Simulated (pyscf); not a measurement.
A first-order saddle from PySCF, ωB97X-D3(BJ)/def2-SVP:

```
Hf
O 1 1.7716
O 1 1.9777 2 115.67
H 3 0.9590 1 142.61 2 2.87
N 1 2.1854 2 109.51 3 -140.64
H 5 1.0198 1 121.19 2 6.80
H 5 1.0200 6 107.04 1 -151.15
H 5 1.4764 6 115.12 7 -126.43
O 8 1.1275 5 144.12 6 -124.14
H 9 0.9644 8 112.66 5 133.17
```

Surface: singlet, charge 0. Lowest wavenumbers (cm⁻¹): 711i, 100, 122, 152, 195.

What reaction is this the transition state of?

`[O]=[Hf]([OH])[OH]` + `[NH3]` ⇌ `[NH2][Hf](=[O])[OH]` + `[OH2]`, a concerted two-bond exchange read from left to right: Hf–O, H–N broken and Hf–N, H–O formed. At ωB97M-D3(BJ)/def2-TZVP it lies -15.1 kcal/mol from the left side and -28.8 kcal/mol from the right (each side as separated species at their lowest minima found). On the reactant side the descent ends in an adduct with a Hf–N contact (not fully relaxed), 44.1 kcal/mol under the separated species and 26.2 kcal/mol under the saddle at ωB97X-D3(BJ)/def2-TZVP. On the product side the descent ends in an adduct with a Hf–O contact (not fully relaxed), 34.6 kcal/mol under the separated species and 3.5 kcal/mol under the saddle at ωB97X-D3(BJ)/def2-TZVP. At ωB97M-D3(BJ) the saddle lies under the separated reactants, which points to a path from their complex (located at ωB97X-D3(BJ) alone). At ωB97M-D3(BJ) the saddle lies under the separated products, which points to a path from their complex (located at ωB97X-D3(BJ) alone), and parting the products costs more than the saddle. What is counted as formed (Hf–N) is already present as a longer contact in the reactant adduct; forming that adduct is a step of its own. What is counted as broken (Hf–O) persists as a longer contact in the product adduct; parting that adduct is a step of its own. At ωB97X-D3(BJ)/def2-TZVP the barrier from the zero used here is -17.9 kcal/mol. This saddle turned up in a search for another step; its sides and bond changes are read from the two ends of the descent. This is the saddle that the search found; another between the same sides may lie lower. Elements past Kr carry the def2 core potentials, without spin-orbit coupling.
